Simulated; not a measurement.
# ClH: interaction energy of a dimer with the counterpoise correction, by script

A script is to give the interaction energy of a dimer with the counterpoise correction; the system is ClH.

All numbers are computed with an electronic-structure code through its Python package. Level of theory: r2SCAN+D4/aug-cc-pVDZ.

### 1 The structure

Bond lengths: H1–Cl2 1.290 Å.

The script holds or builds the structure itself.

### 2 Script

Contents of clh_dimer.py:

```python
# -*- coding: utf-8 -*-
"""Binding of a ClH dimer at a trial geometry."""

import dft as az

FIRST = [
    ("H", (0.0, 0.0, -0.645)),
    ("Cl", (0.0, 0.0, 0.645)),
]
SECOND = [
    ("H", (-0.5691, 2.6873, -0.1273)),
    ("Cl", (-1.4842, 3.4093, 0.4252)),
]

def energy(atoms, ghosts=()):
    molecule = az.Crystal.molecule()
    for symbol, xyz in atoms:
        molecule = molecule.atom(symbol, xyz)
    calc = (
        molecule.calculation()
        .basis(gaussian="aug-cc-pVDZ")  # atom-centred Gaussian functions
        .functional("r2scan", dispersion="d4")
        .accuracy("medium")
    )
    deck = calc.input()
    if ghosts:
        deck = deck.set(az.key.basis.gaussian.ghost_atoms, [{"symbol": s, "position_ang": list(xyz)} for s, xyz in ghosts])
    return az.Session.from_dict(deck).plan().execute().report["free_energy_ev"]

# ghost atoms carry the functions of the partner
both = energy(FIRST + SECOND)
alone = energy(FIRST) + energy(SECOND)
ghosted = energy(FIRST, SECOND) + energy(SECOND, FIRST)
print(f"dimer {both:.6f} eV")
print(f"interaction, uncorrected   {(both - alone):8.3f} eV")
print(f"interaction, counterpoise  {(both - ghosted):8.3f} eV")
print(f"basis-set superposition    {(alone - ghosted):8.3f} eV")
```

### 3 The calls as engine input

The package turns the script's settings into the engine's input (first run):

```yaml
crystal:
  periodic: [false, false, false]
  atoms:
    - { symbol: H, position_ang: [0.0, 0.0, -0.645] }
    - { symbol: Cl, position_ang: [0.0, 0.0, 0.645] }
    - { symbol: H, position_ang: [-0.5691, 2.6873, -0.1273] }
    - { symbol: Cl, position_ang: [-1.4842, 3.4093, 0.4252] }
accuracy: medium
basis:
  gaussian:
    orbitals: aug-cc-pVDZ
hamiltonian:
  xc: r2scan
  dispersion: d4
```

### 4 The run

Run with:

```
$ python clh_dimer.py
```

The program printed:

```text
dimer -25076.825977 eV
interaction, uncorrected     -0.014 eV
interaction, counterpoise    -0.010 eV
basis-set superposition       0.004 eV
```

Wall time 6.8 s (1 thread of Arm Neoverse V2, shared host); peak memory 0.17 GiB.

### 5 What changed from run to run

The engine's inputs for some of the other runs:

Run 2, against run 1:

```diff
@@ -6,2 +5,0 @@
-    - { symbol: H, position_ang: [-0.5691, 2.6873, -0.1273] }
-    - { symbol: Cl, position_ang: [-1.4842, 3.4093, 0.4252] }
```

Run 4, against run 1:

```diff
@@ -6,2 +5,0 @@
-    - { symbol: H, position_ang: [-0.5691, 2.6873, -0.1273] }
-    - { symbol: Cl, position_ang: [-1.4842, 3.4093, 0.4252] }
@@ -11,0 +10,3 @@
+    ghost_atoms:
+      - { symbol: H, position_ang: [-0.5691, 2.6873, -0.1273] }
+      - { symbol: Cl, position_ang: [-1.4842, 3.4093, 0.4252] }
```

Run 5, against run 1:

```diff
@@ -4,2 +3,0 @@
-    - { symbol: H, position_ang: [0.0, 0.0, -0.645] }
-    - { symbol: Cl, position_ang: [0.0, 0.0, 0.645] }
@@ -11,0 +10,3 @@
+    ghost_atoms:
+      - { symbol: H, position_ang: [0.0, 0.0, -0.645] }
+      - { symbol: Cl, position_ang: [0.0, 0.0, 0.645] }
```

### 6 What each run gave

From the records of these 5 runs:

| run | system | ghost atoms | energy (eV) | SCF cycles | CPU time (s) |
| --- | --- | --- | --- | --- | --- |
| 1 | Cl2H2 | not set | -25076.8260 | 13 | 2 |
| 2 | ClH | not set | -12538.4060 | 12 | 0.66 |
| 3 | ClH | not set | -12538.4060 | 12 | 0.65 |
| 4 | ClH | a list of 2 | -12538.4084 | 12 | 1.4 |
| 5 | ClH | a list of 2 | -12538.4079 | 11 | 1.5 |

Totals carry meaning only in balanced differences at one level of theory.

### 7 Summary of results

| quantity | value |
| --- | --- |
| interaction energy, uncorrected | -0.014 eV |
| interaction energy, counterpoise | -0.010 eV |
| runs compared | 5 |

In words: The counterpoise correction takes away 29 % of the apparent binding. Uncorrected it is -0.014 eV, with the counterpoise correction -0.010 eV; the difference, 0.004 eV, is the superposition error. The dimer is a generated trial pose of unrelaxed monomers, not a minimum, so the figure is no binding energy, and the basis set is small.
